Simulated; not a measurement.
# Nudged elastic band run: BH8NSi

input.yaml

```yaml
crystal:
  periodic: [false, false, false]
  atoms:
    - { symbol: B, position_ang: [0.43627, 1.393298, 0.071944] }
    - { symbol: "N", position_ang: [0.355298, -0.188479, 0.607627] }
    - { symbol: Si, position_ang: [-0.658859, -1.211202, -0.503206] }
    - { symbol: H, position_ang: [-0.723217, 1.78482, 0.054185] }
    - { symbol: H, position_ang: [1.134254, 1.983414, 0.883322] }
    - { symbol: H, position_ang: [0.938001, 1.327863, -1.042518] }
    - { symbol: H, position_ang: [1.312366, -0.545291, 0.683017] }
    - { symbol: H, position_ang: [-0.017509, -0.180103, 1.561531] }
    - { symbol: H, position_ang: [-2.021278, -0.633675, -0.50258] }
    - { symbol: H, position_ang: [-0.007375, -1.186565, -1.831619] }
    - { symbol: H, position_ang: [-0.682651, -2.600979, 0.038897] }
basis:
  gaussian: { orbitals: def2-SVP }
hamiltonian:
  xc: b3lyp
neb:
  order_check: false
  images: 6
  f_tol: 0.05
  max_iterations: 60
  climbing: false
  final_atoms:
    - { symbol: B, position_ang: [0.18006711, 1.41005878, 0.33801248] }
    - { symbol: "N", position_ang: [0.61286588, -0.20529753, 0.33776104] }
    - { symbol: Si, position_ang: [-0.60081236, -1.21577919, -0.5642823] }
    - { symbol: H, position_ang: [-0.91882337, 1.44694741, 0.87464377] }
    - { symbol: H, position_ang: [1.04937139, 1.98379388, 0.97674174] }
    - { symbol: H, position_ang: [0.14967516, 1.73583009, -0.8407601] }
    - { symbol: H, position_ang: [1.54963648, -0.27950136, -0.06978752] }
    - { symbol: H, position_ang: [0.70791431, -0.50500529, 1.31255451] }
    - { symbol: H, position_ang: [-0.63883434, -0.71136925, -1.95483209] }
    - { symbol: H, position_ang: [-0.13425334, -2.63233137, -0.53673838] }
    - { symbol: H, position_ang: [-1.89150691, -1.08424517, 0.14728686] }
  initial_path:
    images:
      - { positions_ang: [[0.43627, 1.393298, 0.071944], [0.355298, -0.188479, 0.607627], [-0.658859, -1.211202, -0.503206], [-0.723217, 1.78482, 0.054185], [1.134254, 1.983414, 0.883322], [0.938001, 1.327863, -1.042518], [1.312366, -0.545291, 0.683017], [-0.017509, -0.180103, 1.561531], [-2.021278, -0.633675, -0.50258], [-0.007375, -1.186565, -1.831619], [-0.682651, -2.600979, 0.038897]] }
      - { positions_ang: [[0.39407033, 1.35945582, 0.11803935], [0.40294552, -0.18733134, 0.56691795], [-0.64164443, -1.20436253, -0.51726358], [-0.75204548, 1.72931806, 0.18974677], [1.0850104, 1.97689652, 0.88884343], [0.78842976, 1.41180833, -1.00122435], [1.3783844, -0.49739307, 0.54627728], [0.10329776, -0.24129323, 1.5323393], [-1.86485224, -0.53730099, -0.72207803], [0.0550284, -1.4251807, -1.71450738], [-0.88332443, -2.44151587, 0.13350926]] }
      - { positions_ang: [[0.35187066, 1.32561364, 0.16413471], [0.45059305, -0.18618367, 0.52620891], [-0.62442987, -1.19752306, -0.53132116], [-0.78087395, 1.67381612, 0.32530854], [1.03576681, 1.97037903, 0.89436486], [0.63885853, 1.49575366, -0.95993069], [1.4444028, -0.44949514, 0.40953756], [0.22410453, -0.30248347, 1.50314759], [-1.70842648, -0.44092698, -0.94157607], [0.11743179, -1.6637964, -1.59739575], [-1.08399786, -2.28205274, 0.22812151]] }
      - { positions_ang: [[0.30967099, 1.29177146, 0.21023006], [0.49824057, -0.18503601, 0.48549986], [-0.6072153, -1.19068359, -0.54537874], [-0.80970243, 1.61831418, 0.46087031], [0.98652321, 1.96386155, 0.89988629], [0.48928729, 1.579699, -0.91863704], [1.51042119, -0.40159721, 0.27279784], [0.34491129, -0.3636737, 1.47395589], [-1.55200072, -0.34455297, -1.1610741], [0.17983519, -1.9024121, -1.48028413], [-1.28467129, -2.12258961, 0.32273377]] }
      - { positions_ang: [[0.27307057, 1.29416585, 0.24823984], [0.53503598, -0.18743865, 0.44694758], [-0.59892292, -1.19133747, -0.55410393], [-0.8376462, 1.57004666, 0.57807871], [0.97439712, 1.96391582, 0.91323196], [0.37666932, 1.63798001, -0.88981448], [1.54431698, -0.36362726, 0.16525434], [0.44854319, -0.41008831, 1.43838782], [-1.35450877, -0.35565215, -1.36853869], [0.16170971, -2.10895015, -1.29530119], [-1.45736499, -1.90591335, 0.33821804]] }
      - { positions_ang: [[0.24206942, 1.33279683, 0.27816406], [0.56097928, -0.19339161, 0.41055207], [-0.59955273, -1.19948471, -0.55749672], [-0.86470525, 1.52901358, 0.67693373], [0.99938854, 1.97054184, 0.93440189], [0.3010046, 1.6705967, -0.87346302], [1.54609014, -0.33558529, 0.08690705], [0.53500023, -0.44172731, 1.39644338], [-1.11595063, -0.47422451, -1.56396982], [0.06305536, -2.28341056, -1.04244692], [-1.60207896, -1.63202396, 0.27457431]] }
      - { positions_ang: [[0.21106826, 1.3714278, 0.30808827], [0.58692258, -0.19934457, 0.37415655], [-0.60018255, -1.20763195, -0.56088951], [-0.89176431, 1.48798049, 0.77578875], [1.02437996, 1.97716786, 0.95557181], [0.22533988, 1.70321339, -0.85711156], [1.54786331, -0.30754332, 0.00855977], [0.62145727, -0.4733663, 1.35449895], [-0.87739248, -0.59279688, -1.75940096], [-0.03559899, -2.45787096, -0.78959265], [-1.74679294, -1.35813456, 0.21093059]] }
      - { positions_ang: [[0.18006711, 1.41005878, 0.33801248], [0.61286588, -0.20529753, 0.33776104], [-0.60081236, -1.21577919, -0.5642823], [-0.91882337, 1.44694741, 0.87464377], [1.04937139, 1.98379388, 0.97674174], [0.14967516, 1.73583009, -0.8407601], [1.54963648, -0.27950136, -0.06978752], [0.70791431, -0.50500529, 1.31255451], [-0.63883434, -0.71136925, -1.95483209], [-0.13425334, -2.63233137, -0.53673838], [-1.89150691, -1.08424517, 0.14728686]] }
```

Command:

```bash
$ dft run input.yaml --threads 1 --pin off --max-ram 2048MiB --backend cpu --events-out ev --progress --plain --runs-dir out
```

Output, in part (warnings, iteration lines, the closing report on the highest movable image, with atoms numbered from 0):

```
NEB end point (image 0): max|allowed force component| = 1.161e-2 eV/Å (the criterion of neb.relax_end_points is 1.000e-2)
NEB end point (image 7): max|allowed force component| = 9.218e-3 eV/Å (the criterion of neb.relax_end_points is 1.000e-2)
NEB iter   1: max|band force component| = 2.583e0 eV/Å  barrier→ = 0.7372 eV  barrier← = 0.7373 eV  Δτ_max = 0.0977 Å  (189 SCF iters)
NEB iter   2: max|band force component| = 1.355e0 eV/Å  barrier→ = 0.1501 eV  barrier← = 0.1502 eV  Δτ_max = 0.0641 Å  (155 SCF iters)
NEB iter   3: max|band force component| = 4.891e-1 eV/Å  barrier→ = 0.0632 eV  barrier← = 0.0632 eV  Δτ_max = 0.0417 Å  (157 SCF iters)
NEB iter   4: max|band force component| = 2.479e-1 eV/Å  barrier→ = 0.0551 eV  barrier← = 0.0551 eV  Δτ_max = 0.0584 Å  (162 SCF iters)
NEB iter   5: max|band force component| = 7.314e-2 eV/Å  barrier→ = 0.0537 eV  barrier← = 0.0538 eV  Δτ_max = 0.1092 Å  (160 SCF iters)
NEB iter   6: max|band force component| = 1.152e-1 eV/Å  barrier→ = 0.0521 eV  barrier← = 0.0521 eV  Δτ_max = 0.0081 Å  (149 SCF iters)
NEB iter   7: max|band force component| = 5.233e-2 eV/Å  barrier→ = 0.0520 eV  barrier← = 0.0520 eV  Δτ_max = 0.0053 Å  (121 SCF iters)
NEB iter   8: max|band force component| = 1.918e-2 eV/Å  barrier→ = 0.0520 eV  barrier← = 0.0520 eV  Δτ_max = 0.0000 Å  (266 SCF iters)
Total energy: -10171.18223249 eV, -373.7840527691 hartree
Atom 0 at     0.250089     1.428884     0.258791 Å, force    -0.002480     0.000289     0.003095 eV/Å
Atom 1 at     0.549065    -0.208149     0.423022 Å, force     0.002479    -0.004997    -0.007413 eV/Å
Atom 2 at    -0.617736    -1.217344    -0.553824 Å, force     0.000877     0.001936     0.001001 eV/Å
Atom 3 at    -0.923010     1.570086     0.583398 Å, force    -0.003248    -0.005206     0.003251 eV/Å
Atom 4 at     1.035365     1.988716     1.009016 Å, force    -0.003976    -0.000313     0.005188 eV/Å
Atom 5 at     0.445003     1.668398    -0.925475 Å, force    -0.002590     0.004434     0.002739 eV/Å
Atom 6 at     1.522039    -0.378508     0.156390 Å, force     0.002728     0.006223    -0.006543 eV/Å
Atom 7 at     0.488436    -0.434598     1.419222 Å, force     0.008781    -0.002160    -0.003150 eV/Å
Atom 8 at    -1.405867    -0.349465    -1.451347 Å, force     0.008227    -0.000007    -0.009438 eV/Å
Atom 9 at     0.198163    -2.194227    -1.326031 Å, force    -0.002810    -0.011883     0.007683 eV/Å
Atom 10 at    -1.476246    -1.930692     0.427438 Å, force    -0.007987     0.011685     0.003587 eV/Å
Dipole moment:     0.146901    -1.053045     0.068038 e Å
```

It converged. No image climbed, so the highest image needn't sit at the top of the path.

Final band (atoms are numbered from 1 in the order of the input):

```csv
image,path coordinate (Å),energy (eV),dihedral B1–N2–Si3–H9 (°)
0,0.00,0.000,-61
1,0.66,-0.003,-50
2,1.32,0.019,-30
3,1.98,0.052,-10
4,2.64,0.052,10
5,3.30,0.020,30
6,3.95,-0.003,50
7,4.61,0.000,60
```

Time of the run: 2.7 min on 1 thread of Arm Neoverse V1, with other jobs on the host, peak memory 0.16 GiB.
